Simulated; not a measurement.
A nudged elastic band was laid between two geometries of C2H4ClFO (9 atoms, charge 0, multiplicity 1).

Method: RKS PBE-D4/cc-pVDZ.

* movable images: 9
* climbing image: yes
* spring: 5.0 eV/Å²
* optimiser: quadratic models (default)
* start path: IDPP
* force threshold: 0.05 eV/Å
* iteration limit: 60
* end points: relaxed

First end point:

```xyz
9
Properties=species:S:1:pos:R:3
C 0.142 -0.993 -0.738
O 0.674 0.281 -0.336
C -0.069 0.861 0.655
F -1.306 1.262 0.186
Cl 0.833 2.309 1.231
H -0.869 -0.880 -1.181
H 0.842 -1.391 -1.494
H 0.090 -1.695 0.125
H -0.247 0.199 1.534
```

Last end point:

```xyz
9
Properties=species:S:1:pos:R:3
C 0.204 -1.173 -0.368
O 0.768 0.003 0.238
C -0.145 1.015 0.352
F -0.473 1.539 -0.885
Cl 0.606 2.310 1.351
H -0.672 -1.541 0.213
H -0.105 -0.975 -1.414
H 1.002 -1.936 -0.351
H -1.097 0.712 0.846
```

Q: Which bonds break or form, and what moves?

A: No bond is made or broken. The dihedral H6–C1–O2–C3 goes from 64 to -58°. The two ends are copies of one structure, up to a mirror image or an exchange of like atoms.

Q: What energy profile does the band end with?

A: It converged. The highest image is number 5 of 0 to 10, 0.069 eV above the ends, which have the same energy within 2 meV. A vibrational analysis at the climbing image gives one clearly imaginary mode, 180i cm⁻¹: a first-order saddle point.

```tsv
image	path coordinate (Å)	energy (eV)	dihedral H6–C1–O2–C3 (°)
0	0.00	0.000	64
1	0.31	0.005	54
2	0.61	0.019	43
3	0.92	0.040	31
4	1.23	0.061	18
5	1.53	0.069	4
6	1.83	0.061	-10
7	2.13	0.041	-24
8	2.44	0.019	-36
9	2.74	0.005	-47
10	3.04	0.000	-58
```

Q: What is the geometry of the highest image?

A: 
```xyz
9
Properties=species:S:1:pos:R:3
C 0.207 -1.114 -0.540
O 0.787 0.097 -0.016
C -0.135 0.962 0.503
F -0.912 1.525 -0.495
Cl 0.770 2.271 1.344
H -0.901 -1.101 -0.487
H 0.504 -1.213 -1.603
H 0.599 -1.978 0.035
H -0.831 0.506 1.243
```

Q: What are the harmonic wavenumbers there?

A: 180i, 87, 252, 336, 402, 567, 810, 967, 994, 1081, 1111, 1202, 1240, 1305, 1401, 1414, 1428, 2957, 2966, 3056, 3063 cm⁻¹.

The run took 37 s on 2 threads of Intel(R) Xeon(R) Platinum 8488C (Sapphire Rapids), with other jobs on the host, peak memory 0.15 GiB.
